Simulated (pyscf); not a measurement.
**Concerted two-bond exchange: `[OH][Sn][OH]` [singlet] + `[OH2]` -> `[O]=[SnH][OH]` + `[OH2]`**

Gas phase, singlet surface, charge 0. Bonds broken: O1–H4, O6–H7. Bonds formed: Sn2–H7, H4–O6. Single points on ωB97X-D3(BJ)/def2-SVP structures (PySCF, gas phase). Correlated levels are frozen-core, on RHF or UHF. ΔMP2 is the change of the MP2 total energy from the triple- to the quadruple-zeta basis.

Transition state (Å):

```xyz
8

O     -0.5553     1.1857     0.2694
Sn     0.4121    -0.3639    -0.1668
O      2.0326    -0.2152    -1.2754
H     -1.5977     0.2595     1.0117
H      2.1929     0.7063    -1.5253
O     -1.9596    -0.6463     1.3787
H     -0.7419    -1.3974     0.7412
H     -1.8581    -0.5908     2.3396
```

One imaginary mode, 1130i cm⁻¹; descent along it reached the two sides named, in the forms told below.

| bond | change | reactant side (Å) | saddle | product side |
|---|---|---|---|---|
| O1–H4 | breaks | 0.969 | 1.580 | 1.887 |
| O6–H7 | breaks | 0.965 | 1.566 | 3.2 |
| Sn2–H7 | forms | 4.1 | 1.796 | 1.692 |
| H4–O6 | forms | 1.964 | 1.042 | 0.999 |

Electronic energies relative to the separated reactants (eV):

| level | barrier | reaction energy | reverse barrier |
|---|---|---|---|
| ωB97X-D3(BJ)/def2-TZVP | 3.24 | +2.75 | 0.50 |
| PBE/def2-TZVP | 2.69 | +2.53 | 0.15 |
| r²SCAN/def2-TZVP | 2.86 | +2.62 | 0.24 |
| B3LYP-D3(BJ)/def2-TZVP | 3.14 | +2.80 | 0.35 |
| PBE0-D3(BJ)/def2-TZVP | 3.05 | +2.75 | 0.31 |
| M06-2X/def2-TZVP | 3.33 | +2.86 | 0.47 |
| ωB97M-D3(BJ)/def2-TZVP | 3.33 | +2.85 | 0.48 |
| HF/def2-TZVP | 4.40 | +3.16 | 1.24 |
| MP2/def2-QZVPP | 3.18 | +2.68 | 0.50 |
| CCSD/def2-TZVPP | 3.50 | +2.80 | 0.70 |
| CCSD(T)/def2-TZVPP | 3.21 | +2.62 | 0.59 |
| CCSD(T)/def2-TZVPP + ΔMP2(QZVPP) | 3.23 | +2.67 | 0.56 |

With CCSD(T)/def2-TZVPP + ΔMP2(QZVPP) energies and thermal terms (ideal gas, 1 atm, RRHO with modes under 100 cm⁻¹ raised to 100, one conformer, R ln 2 for chiral ones without a mode under 150 cm⁻¹), in eV:

```csv
T (K),ΔH‡,ΔG‡,ΔH,ΔG
298,3.13,3.58,+2.57,+2.57
600,3.12,4.05,+2.57,+2.57
900,3.14,4.52,+2.57,+2.56
1200,3.18,4.97,+2.58,+2.56
```

On the reactant side the descent ends in a complex, 0.27 eV under the separated species and 3.51 eV under the saddle at ωB97X-D3(BJ)/def2-TZVP. On the product side the descent ends in an adduct with a O–Sn contact (not fully relaxed), 0.87 eV under the separated species and 1.36 eV under the saddle at ωB97X-D3(BJ)/def2-TZVP. The same reactants can also swap a hydroxyl group between tin and water, which gives back the same two species and runs far lower (highest point, the separated species, at 0.00 eV at ωB97M-D3(BJ)/def2-TZVP, against +3.33 eV here). One saddle was located; it need not be the lowest between these sides. The CCSD(T) − MP2 part came from the unnamed code, without density fitting, on the same reference. The frozen core leaves the outer d or s,p core shells of the metals and heavy elements correlated in the MP2 and CC values, and def2-TZVPP describes them poorly, which can shift differences by a few kcal/mol. Elements past Kr carry the def2 core potentials, without spin-orbit coupling.
